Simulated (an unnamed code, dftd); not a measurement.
Reaction: H4BNO2 (SMILES NB(O)O) → H2BO2 (SMILES O[B]O, doublet) + NH2 (SMILES [NH2], doublet) (the B-N bond breaks)
Each species at its own B3LYP-D3(BJ)/def2-TZVP minimum (unnamed code), one conformer.

Quantity: bond dissociation energy (enthalpy at 298 K, B3LYP-D3(BJ) rigid-rotor harmonic-oscillator terms), in kcal/mol. UHF or UKS for unpaired electrons; spin-orbit terms are left out. Cores are frozen in correlated methods. Rows without X2C or -DK are non-relativistic. CBS(X,Y): correlation extrapolated as X^-3, Hartree-Fock from the larger set. A bracket is a step between two methods taken in the basis named. Functionals run without relativity, which enters their misses. 'core' is core correlation in cc-pwCVTZ, 'X2C' scalar relativity in cc-pVTZ-DK, both at CCSD(T).

```json
[
 {"level": "HF/cc-pVTZ", "program": "unnamed code", "bond dissociation energy (kcal/mol)": "101.3", "difference against the last row": "-31.3"},
 {"level": "PBE-D3(BJ)/def2-TZVPD", "program": "unnamed code + dftd3", "bond dissociation energy (kcal/mol)": "126.9", "difference against the last row": "-5.7"},
 {"level": "PBE-D4/def2-TZVPD", "program": "unnamed code + dftd4", "bond dissociation energy (kcal/mol)": "127.1", "difference against the last row": "-5.5"},
 {"level": "B3LYP-D4/def2-TZVPD", "program": "unnamed code + dftd4", "bond dissociation energy (kcal/mol)": "126.5", "difference against the last row": "-6.1"},
 {"level": "PBE0-D3(BJ)/def2-TZVPD", "program": "unnamed code + dftd3", "bond dissociation energy (kcal/mol)": "127.7", "difference against the last row": "-4.9"},
 {"level": "PBE0-D4/def2-TZVPD", "program": "unnamed code + dftd4", "bond dissociation energy (kcal/mol)": "127.8", "difference against the last row": "-4.8"},
 {"level": "CAM-B3LYP-D4/def2-TZVPD", "program": "unnamed code + dftd4", "bond dissociation energy (kcal/mol)": "129.8", "difference against the last row": "-2.8"},
 {"level": "wB97M-V/def2-TZVPD", "program": "unnamed code", "bond dissociation energy (kcal/mol)": "133.3", "difference against the last row": "0.7"},
 {"level": "MP2/cc-pVDZ", "program": "unnamed code", "bond dissociation energy (kcal/mol)": "129.7", "difference against the last row": "-2.9"},
 {"level": "MP2/cc-pVQZ", "program": "unnamed code", "bond dissociation energy (kcal/mol)": "136.3", "difference against the last row": "3.7"},
 {"level": "MP2/CBS(cc-pVTZ,cc-pVQZ)", "program": "unnamed code", "bond dissociation energy (kcal/mol)": "137.7", "difference against the last row": "5.1"},
 {"level": "CCSDT(Q)/cc-pVDZ", "program": "unnamed code", "bond dissociation energy (kcal/mol)": "124.6", "difference against the last row": "-8.0"},
 {"level": "CCSD(T)/CBS(cc-pVTZ,cc-pVQZ) + [CCSDT(Q) - CCSD(T)]/cc-pVDZ + core + X2C", "program": "unnamed code", "bond dissociation energy (kcal/mol)": "132.6", "difference against the last row": "0.0"}
]
```
